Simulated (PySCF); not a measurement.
Gas-phase reaction: 2 O + C3H8 ⇌ CH3COOH + CH4

Energies from PySCF, thermal terms from the rigid-rotor harmonic-oscillator model, ideal gas at 1 bar. The comparison is the NASA 1993 polynomial table, which mixes measured and estimated data. † marks an energy on the PBE0/def2-TZVP geometry and frequencies; other levels use their own. MP2 and CCSD(T) freeze the core. 6-31G* has spherical d functions here. Open shells (unrestricted): O (multiplicity 3, electronic degeneracy 9); the rest are closed-shell singlets. Spin-orbit splitting is ignored; it lowers the true energy and changes the entropy of O. B3LYP is the form with VWN-RPA correlation. MP2 isn't extrapolated to the basis-set limit; its ΔH°(298 K) is -879.0 kJ in def2-SVP and -925.2 kJ in def2-TZVPP. CCSD(T) isn't extrapolated to the basis-set limit; its ΔH°(298 K) is -820.0 kJ in def2-SVP and -858.0 kJ in def2-TZVPP. The harmonic model lacks anharmonicity and excited electronic states, which grow with temperature; levels with a mode under 35 cm⁻¹ are left out. Internal rotation in C3H8, CH3COOH is treated as a harmonic vibration of one conformer, which makes the entropy rough.

```
level                ΔH°(298 K), kJ  minus table  ΔG°(800 K), kJ
-------------------  --------------  -----------  --------------
table                        -900.5            -          -797.9
B3LYP/6-31G*                 -871.6         28.9          -775.0
CCSD(T)/def2-TZVPP†          -858.0         42.5          -761.2
M06-2X/def2-TZVP†            -899.6          0.9          -802.7
MP2/def2-SVP†                -879.0         21.5          -782.2
PBE/def2-TZVP†               -964.1        -63.6          -867.2
PBE0/def2-QZVP†              -889.3         11.2          -792.4
PBE0/def2-SVP†               -894.1          6.4          -797.3
PBE0/def2-TZVP               -884.6         15.9          -787.8
```
